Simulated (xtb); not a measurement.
Input for xtb:
```
$ xtb mol.xyz --gfn 1 --chrg -1 --uhf 1 --json

# file mol.xyz
2

O     -0.00000000    -0.00000000    -0.97801093
S      0.00000000     0.00000000     0.48900547
```

Problem. What are the computed Mulliken partial charges in atom order (xtb with GFN1-xTB)?

Solution. O1 -0.67, S2 -0.33

Problem. What is the computed total energy (GFN1-xTB)?

Solution. -8.4684 Eh
